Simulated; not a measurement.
Born–Oppenheimer molecular dynamics of BFH2O (5 atoms, charge 0, multiplicity 1). It starts at the highest image of a converged band. Of that band: Neighbouring images differ by up to 2.0 eV, so the band resolves the path poorly. A vibrational analysis at the climbing image gives one clearly imaginary mode, 1212i cm⁻¹: a first-order saddle point.

Method: RKS PBE-D4/def2-SVP.

| Quantity | Value |
| --- | --- |
| ensemble | NVE (velocity Verlet) |
| time step | 0.5 fs |
| steps asked | 200 |
| starting velocities drawn for | 100 K |
| seed | 10440 |

First frame:

```xyz
5
Properties=species:S:1:pos:R:3
B 0.136 0.053 -0.440
O 0.639 0.260 1.103
H 0.218 -0.380 1.738
H 1.369 -0.206 0.374
F -1.177 -0.008 -0.443
```

(1) How far do the bonds stretch over the last three quarters of this one trajectory? (Pairs bonded in most of those frames.)

Answers

(1) 
| bond | mean (Å) | spread (Å) | shortest | longest |
| --- | --- | --- | --- | --- |
| B1–O2 | 1.397 | 0.095 | 1.23 | 1.55 |
| B1–F5 | 1.408 | 0.147 | 1.17 | 1.65 |
| O2–H3 | 0.992 | 0.018 | 0.96 | 1.03 |

Mean temperature of the second half: 5506 K. The conserved energy stayed within 2.8 meV per atom of its start (net change 0.28 meV per atom), so the integration is sound. The system heated up, since it started high on the potential surface and ran downhill. A run of 0.1 ps of so small a system gives no equilibrium averages. The orbitals stay closed-shell, which can raise the energy where a bond breaks towards radicals; this wasn't checked here.

The run took 75 s on 1 thread of Intel(R) Xeon(R) Platinum 8559C (Emerald Rapids), with other jobs on the host, peak memory 0.11 GiB.
